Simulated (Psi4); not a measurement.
# MP2/aug-cc-pVDZ run of singlet BH2OS+

Wanted: a single-point energy of singlet BH2OS+. The job is set up through a Python script.

The calculation is run with Psi4 1.11.

### 1 The molecule

BH2OS+: 5 atoms, total charge +1, spin state singlet. SMILES of the parent species: `O[B]S`. Geometry: relaxed at PBE0-D4/def2-TZVP. That shape belongs to the parent species and isn't relaxed for this state.

Bond lengths: O1–B2 1.334 Å, B2–S3 1.785 Å, O1–H4 0.966 Å, S3–H5 1.356 Å. Angles: O1–B2–S3 132.0°, B2–O1–H4 116.7°, B2–S3–H5 99.8°.

### 2 A single-point energy at MP2/aug-cc-pVDZ

Input file bh2os.xyz:

```xyz
5
BH2OS
O     -1.294700    -0.054700    -0.435600
B     -0.454300     0.825600     0.109700
S      1.253800     0.694200     0.611100
H     -0.947100    -0.940000    -0.604700
H      1.492100    -0.598600     0.278200
```

Input file run.py:

```python
import psi4

psi4.set_memory('1600 MB')
psi4.set_num_threads(1)
psi4.set_output_file('run.log', False)

with open('bh2os.xyz') as f:
    atoms = ''.join(f.readlines()[2:])
molecule = psi4.geometry('1 1\n' + atoms + 'symmetry c1\nno_reorient\nno_com')

psi4.set_options({
    'reference': 'rhf',
    'puream': True,
    'e_convergence': 1e-09,
    'd_convergence': 1e-08,
    'scf_type': 'pk',
    'num_frozen_docc': 7,
    'mp2_type': 'conv',
})

e, wfn = psi4.energy("mp2/aug-cc-pVDZ", return_wfn=True)
print(f'total energy {e:.8f} hartree = {e * 27.211386:.5f} eV')
for k, v in sorted(psi4.core.scalar_variables().items()):
    print(f'{k:45s} {v:18.10f}')
```

Run with:

```bash
$ python run.py
```

run.log:

```text
h
    h
    h

    -----------------------------------------------------------------------

    Memory:     1.5 GiB
    Threads:    1
                ecpint, einsums, f̶o̶r̶t̶e̶, gauxc, gcp, g̶d̶m̶a̶, geometric, g̶p̶u̶_̶d̶f̶c̶c̶,
                i̶n̶t̶e̶g̶r̶a̶t̶o̶r̶x̶x̶, i̶p̶i̶, libefp, m̶d̶i̶, m̶p̶2̶d̶, m̶r̶c̶c̶, ooo,
                o̶p̶e̶n̶f̶e̶r̶m̶i̶o̶n̶p̶s̶i̶4̶, pcmsolver, p̶s̶i̶4̶f̶o̶c̶k̶c̶i̶, p̶s̶i̶x̶a̶s̶,
                p̶y̶e̶i̶n̶s̶u̶m̶s̶, r̶e̶s̶p̶, s̶i̶m̶i̶n̶t̶, s̶n̶s̶m̶p̶2̶,
                v̶2̶r̶d̶m̶_̶c̶a̶s̶s̶c̶f̶

   => Loading Basis Set <=

    Name: AUG-CC-PVDZ
    Role: ORBITAL
    Keyword: BASIS

         ---------------------------------------------------------
                                   SCF
                              RHF Reference
                        1 Threads,   1525 MiB Core
         ---------------------------------------------------------

  ==> Geometry <==

    Molecular point group: c1
    Full point group: C1

    Geometry (in Angstrom), charge = 1, multiplicity = 1:

[... 85 lines left out ...]
                        Total Energy        Delta E     RMS |[F,P]|
[... 3 lines left out ...]
   @RHF iter   2:  -497.94266473205295   -7.38495e-02   3.24066e-03 DIIS/ADIIS
[... 2 lines left out ...]
   @RHF iter   5:  -497.97892632841496   -3.02060e-04   5.52767e-05 DIIS
[... 2 lines left out ...]
   @RHF iter   8:  -497.97899904430972   -9.42621e-07   1.85193e-06 DIIS
[... 2 lines left out ...]
   @RHF iter  11:  -497.97899912210846   -1.55353e-10   2.05529e-08 DIIS
[... 25 lines left out ...]
    Final Occupation by Irrep:
[... 10 lines left out ...]
    One-Electron Energy =                -839.5861882810693260
[... 16 lines left out ...]
 Dipole X            :        -15.0089809           15.0737784            0.0647974
[... 22 lines left out ...]
 OEINTS: Overlap, kinetic, potential, dipole, and quadrupole integrals
[... 51 lines left out ...]
  E_CONVERGENCE                 => 1e-09           !
[... 18 lines left out ...]
  MBIS_D_CONVERGENCE            => (empty)
[... 50 lines left out ...]
  R_CONVERGENCE                 => (empty)
[... 21 lines left out ...]

                             MP2

 ==============================================================================
 ==============================================================================
 ==============================================================================

	MO spaces per irreps...

	IRREP   FC    OCC   VIR  FV
	==============================
	   A     7     8    76    0
	==============================

	Memory is   1600 MB
	Cost of iabc is     48 MB
	Cost of abcd is    248 MB
	Switching to the incore algorithm for iabc..
	Switching to the incore algorithm for abcd..

	Computing MP2 energy using SCF MOs (Canonical MP2)...
	==============================================================================
	Nuclear Repulsion Energy (a.u.)    :    80.84977242266086
	SCF Energy (a.u.)                  :  -497.97899912211528
	REF Energy (a.u.)                  :  -497.97899912211528
	Alpha-Alpha Contribution (a.u.)    :    -0.05115404129452
	Alpha-Beta Contribution (a.u.)     :    -0.29737856336332
	Beta-Beta Contribution (a.u.)      :    -0.05115404129452
	Scaled_SS Correlation Energy (a.u.):    -0.03410269419635
	Scaled_OS Correlation Energy (a.u.):    -0.35685427603598
	SCS-MP2 Total Energy (a.u.)        :  -498.36995609234759
	SOS-MP2 Total Energy (a.u.)        :  -498.33585339815124
	SCSN-MP2 Total Energy (a.u.)       :  -498.15906134747195
	SCS-MP2-VDW Total Energy (a.u.)    :  -498.41079772451479
	SOS-PI-MP2 Total Energy (a.u.)     :  -498.39532911082392
	MP2 Correlation Energy (a.u.)      :    -0.39968664595236
	MP2 Total Energy (a.u.)            :  -498.37868576806761
	==============================================================================

	total time  =          2 seconds =       0.03 minutes
```

Standard output:

```text
total energy -498.37868577 hartree = -13561.57479 eV
CURRENT CORRELATION ENERGY                         -0.3996866460
CURRENT ENERGY                                   -498.3786857681
CURRENT REFERENCE ENERGY                         -497.9789991221
DD SOLVATION ENERGY                                 0.0000000000
HF KINETIC ENERGY                                 497.6529268212
HF POTENTIAL ENERGY                              -995.6319259433
HF TOTAL ENERGY                                  -497.9789991221
HF VIRIAL RATIO                                     2.0006552203
MP2 CORRELATION ENERGY                             -0.3996866460
MP2 DOUBLES ENERGY                                 -0.3996866460
MP2 OPPOSITE-SPIN CORRELATION ENERGY               -0.2973785634
MP2 SAME-SPIN CORRELATION ENERGY                   -0.1023080826
MP2 SINGLES ENERGY                                  0.0000000000
MP2 TOTAL ENERGY                                 -498.3786857681
NUCLEAR REPULSION ENERGY                           80.8497724227
ONE-ELECTRON ENERGY                              -839.5861882811
PCM POLARIZATION ENERGY                             0.0000000000
PE ENERGY                                           0.0000000000
SCF ITERATION ENERGY                             -497.9789991221
SCF ITERATIONS                                     12.0000000000
SCF TOTAL ENERGY                                 -497.9789991221
SCS(N)-MP2 CORRELATION ENERGY                      -0.1800622254
SCS(N)-MP2 TOTAL ENERGY                          -498.1590613475
SCS-MP2 CORRELATION ENERGY                         -0.3909569702
SCS-MP2 TOTAL ENERGY                             -498.3699560923
SCS-MP2-VDW CORRELATION ENERGY                     -0.4317986024
SCS-MP2-VDW TOTAL ENERGY                         -498.4107977245
SOS-MP2 CORRELATION ENERGY                         -0.3568542760
SOS-MP2 TOTAL ENERGY                             -498.3358533982
SOS-PI-MP2 CORRELATION ENERGY                      -0.4163299887
SOS-PI-MP2 TOTAL ENERGY                          -498.3953291108
TWO-ELECTRON ENERGY                               260.7574167363
```

It took 9 s on 1 thread of Intel Xeon Platinum 8488C (Sapphire Rapids), shared host; peak memory 0.46 GiB.

### 3 Results

At MP2/aug-cc-pVDZ, 7 core orbitals frozen:

| quantity | value |
| --- | --- |
| total energy | -498.37869 Eh |
| HOMO energy (Hartree–Fock orbitals) | -17.42 eV |
| LUMO energy (Hartree–Fock orbitals) | -6.91 eV |
| HOMO–LUMO gap (Hartree–Fock orbitals) | 10.51 eV |
| correlation energy (7 core orbitals frozen) | -399.7 mEh |
